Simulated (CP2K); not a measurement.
**CF (SMILES [C]F) at UPBE/TZV2P-MOLOPT-PBE-GTH (core potential)**

Aim: the vertical doublet–quartet gap of CF at UPBE/TZV2P-MOLOPT-PBE-GTH (core potential), from 2 runs. 

Program for the calculation: CP2K 2026.2.

2 further runs of the same task are left out: 2 set aside as unsound or not needed.

## Step 1: Starting point

CF has 2 atoms, charge 0, and is taken as a doublet. As SMILES, `[C]F`. The coordinates come from a PBE0-D4/def2-TZVP relaxation.

Bond lengths: C1–F2 1.268 Å.

## Step 2: A single-point energy at UPBE/TZV2P-MOLOPT-PBE-GTH (core potential)

The input, molecule.inp:

```
&GLOBAL
  PROJECT molecule
  RUN_TYPE ENERGY
  PRINT_LEVEL MEDIUM
&END GLOBAL
&FORCE_EVAL
  METHOD QS
  &DFT
    BASIS_SET_FILE_NAME BASIS_MOLOPT_UZH
    POTENTIAL_FILE_NAME POTENTIAL_UZH
    MULTIPLICITY 2
    UKS T
    ! Quickstep
    &QS
      METHOD GPW
      EPS_DEFAULT 1.0E-10
    &END QS
    &MGRID
      CUTOFF 400
      REL_CUTOFF 50
      NGRIDS 4
    &END MGRID
    ! no periodic images
    &POISSON
      PERIODIC NONE
      POISSON_SOLVER MULTIPOLE
    &END POISSON
    &SCF
      SCF_GUESS ATOMIC
      EPS_SCF 1.0E-06
      MAX_SCF 40
      &OT
        MINIMIZER CG
        PRECONDITIONER FULL_SINGLE_INVERSE
      &END OT
      &OUTER_SCF
        EPS_SCF 1.0E-06
        MAX_SCF 10
      &END OUTER_SCF
    &END SCF
    &XC
      &XC_FUNCTIONAL PBE
      &END XC_FUNCTIONAL
    &END XC
    ! extra output
    &PRINT
      &MOMENTS
        PERIODIC F
        REFERENCE COM
        MAX_MOMENT 1
      &END MOMENTS
      &MO_CUBES
        NLUMO 3
        NHOMO -1
        WRITE_CUBE F
      &END MO_CUBES
      &HIRSHFELD OFF
      &END HIRSHFELD
    &END PRINT
  &END DFT
  ! atoms, cell and kinds
  &SUBSYS
    ! box in angstrom
    &CELL
      ABC 7 7 8.3
      PERIODIC NONE
    &END CELL
    &COORD
      C      0.000000     0.000000     0.003080
      F      0.000000     0.000000     1.271320
    &END COORD
    &TOPOLOGY
      &CENTER_COORDINATES
      &END CENTER_COORDINATES
    &END TOPOLOGY
    &KIND C
      BASIS_SET TZV2P-MOLOPT-PBE-GTH-q4
      POTENTIAL GTH-PBE-q4
    &END KIND
    &KIND F
      BASIS_SET TZV2P-MOLOPT-PBE-GTH-q7
      POTENTIAL GTH-PBE-q7
    &END KIND
  &END SUBSYS
&END FORCE_EVAL
```

Run with:

```bash
$ OMP_NUM_THREADS=1 cp2k.psmp -i molecule.inp > molecule.out 2>&1
```

Log:

```text
CP2K| version string:                                       CP2K version 2026.2
[...]
 GLOBAL| Method name                                                        CP2K
[...]
 GLOBAL| Run type                                                         ENERGY
[...]
 DFT| Spin unrestricted (spin-polarized) Kohn-Sham calculation               UKS
 DFT| Multiplicity                                                             2
[...]
 DFT| Charge                                                                   0
[...]
 FUNCTIONAL| PBE:
 QS| Method:                                                                 GPW
[...]
 QS| Density cutoff [a.u.]:                                                200.0
[...]
 QS| Relative density cutoff [a.u.]:                                        25.0
[...]
                             - Atoms:                                          2
[...]
                             - Spherical basis functions:                     58
[...]
 Number of electrons:                                                          6
[...]
     1 OT CG       0.80E-01    0.8     0.15864738       -28.1582825362 -2.82E+01
[...]
    34 OT CG       0.26E+00    0.9     0.00000075       -29.7574382258 -1.12E-10
  *** SCF run converged in    34 steps ***
[...]
  Overlap energy of the core charge distribution:               0.00000002647723
  Self energy of the core charge distribution:                -77.68499600004887
  Core Hamiltonian energy:                                     21.90522707039829
  Hartree energy:                                              32.24303424815606
  Exchange-correlation energy:                                 -6.22070357075365
  Total energy:                                               -29.75743822577093
[...]
                     Mulliken Population Analysis
 #  Atom  Element  Kind  Atomic population (alpha,beta) Net charge  Spin moment
       1     C        1         2.368869     1.431128     0.200003     0.937741
       2     F        2         3.631131     3.568872    -0.200003     0.062259
 # Total charge and spin        6.000000     5.000000     0.000000     1.000000
[...]
  Dipole moment [Debye]
    X=  0.8658911E-05 Y=  0.2786557E-04 Z=  0.9464697E+00  Total=      0.9464697
[...]
 HOMO - LUMO gap [eV] :    5.524045
 ENERGY| Total FORCE_EVAL ( QS ) energy [hartree]            -29.757438225770933
[...]
```

Wall time 48 s (1 thread of Arm Neoverse V1, shared host); peak memory 0.51 GiB.

## Step 3: The quartet

The input, calc.inp:

```
&FORCE_EVAL
    METHOD Quickstep
    &DFT
        BASIS_SET_FILE_NAME BASIS_MOLOPT_UZH
        POTENTIAL_FILE_NAME POTENTIAL_UZH
        MULTIPLICITY 4
        UNRESTRICTED_KOHN_SHAM T
        &QS
            METHOD GPW
            EPS_DEFAULT 1.0E-10
        &END QS
        &MGRID
            CUTOFF 400
            REL_CUTOFF 50
            NGRIDS 4
        &END MGRID
        &POISSON
            PERIODIC NONE
            POISSON_SOLVER MULTIPOLE
        &END POISSON
        &SCF
            SCF_GUESS ATOMIC
            EPS_SCF 1.0E-06
            MAX_SCF 40
            &OT
                MINIMIZER DIIS
                PRECONDITIONER FULL_SINGLE_INVERSE
            &END OT
            &OUTER_SCF
                EPS_SCF 1.0E-06
                MAX_SCF 8
            &END OUTER_SCF
        &END SCF
        &XC
            &XC_FUNCTIONAL PBE
            &END XC_FUNCTIONAL
        &END XC
        &PRINT
            &MOMENTS
                PERIODIC F
                REFERENCE COM
                MAX_MOMENT 1
            &END MOMENTS
            &MO_CUBES
                NLUMO 5
                NHOMO -1
                WRITE_CUBE F
            &END MO_CUBES
            &HIRSHFELD OFF
            &END HIRSHFELD
        &END PRINT
    &END DFT
    &SUBSYS
        &CELL
            ABC 7 7 8.3
            PERIODIC NONE
        &END CELL
        &COORD
            SCALED T
            C    0.50000000   0.50000000   0.42360000
            F    0.50000000   0.50000000   0.57640000
        &END COORD
        &KIND C
            BASIS_SET TZV2P-MOLOPT-PBE-GTH-q4
            POTENTIAL GTH-PBE-q4
        &END KIND
        &KIND F
            BASIS_SET TZV2P-MOLOPT-PBE-GTH-q7
            POTENTIAL GTH-PBE-q7
        &END KIND
    &END SUBSYS
&END FORCE_EVAL

&GLOBAL
    PROJECT_NAME calc
    RUN_TYPE ENERGY
    PRINT_LEVEL MEDIUM
&END GLOBAL
```

Run with:

```bash
$ OMP_NUM_THREADS=1 cp2k.psmp -i calc.inp > calc.out 2>&1
```

Log:

```text
CP2K| version string:                                       CP2K version 2026.2
[...]
 GLOBAL| Method name                                                        CP2K
[...]
 GLOBAL| Run type                                                         ENERGY
[...]
 DFT| Spin unrestricted (spin-polarized) Kohn-Sham calculation               UKS
 DFT| Multiplicity                                                             4
[...]
 DFT| Charge                                                                   0
[...]
 FUNCTIONAL| PBE:
 QS| Method:                                                                 GPW
[...]
 QS| Density cutoff [a.u.]:                                                200.0
[...]
 QS| Relative density cutoff [a.u.]:                                        25.0
[...]
                             - Atoms:                                          2
[...]
                             - Spherical basis functions:                     58
[...]
 Number of electrons:                                                          7
[...]
     1 OT DIIS     0.80E-01    0.8     0.17310635       -28.1705909553 -2.82E+01
[...]
    40 OT DIIS     0.80E-01    0.9     0.00000078       -29.6375628700 -2.85E-10
  *** SCF run converged in    40 steps ***
[...]
  Overlap energy of the core charge distribution:               0.00000002647723
  Self energy of the core charge distribution:                -77.68499600004887
  Core Hamiltonian energy:                                     22.29655703044353
  Hartree energy:                                              32.09063660136928
  Exchange-correlation energy:                                 -6.33976052827920
  Total energy:                                               -29.63756287003803
[...]
                     Mulliken Population Analysis
 #  Atom  Element  Kind  Atomic population (alpha,beta) Net charge  Spin moment
       1     C        1         3.274934     0.471059     0.254007     2.803875
       2     F        2         3.725066     3.528941    -0.254007     0.196125
 # Total charge and spin        7.000000     4.000000     0.000000     3.000000
[...]
  Dipole moment [Debye]
    X=  0.9953099E-05 Y= -0.5242428E-05 Z= -0.3729561E+00  Total=      0.3729561
[...]
 HOMO - LUMO gap [eV] :    5.789625
 ENERGY| Total FORCE_EVAL ( QS ) energy [hartree]            -29.637562870038028
[...]
```

Wall time 37 s (1 thread of Arm Neoverse V1, shared host); peak memory 0.51 GiB.

## Step 4: Outcome

Level: UPBE/TZV2P-MOLOPT-PBE-GTH (core potential).

```
                                        quantity         value
                           doublet: total energy  -29.75744 Eh
                          doublet: dipole moment        0.95 D
     doublet: HOMO energy (highest over α and β)      -4.61 eV
      doublet: LUMO energy (lowest over α and β)      -3.97 eV
                                   doublet: ⟨S²⟩         0.753
                           quartet: total energy  -29.63756 Eh
                          quartet: dipole moment        0.37 D
     quartet: HOMO energy (highest over α and β)      -5.17 eV
                                   quartet: ⟨S²⟩         3.753
vertical energy of the quartet above the doublet      3.262 eV
```

In words: At this shape the quartet lies 3.26 eV (315 kJ/mol) above the doublet.
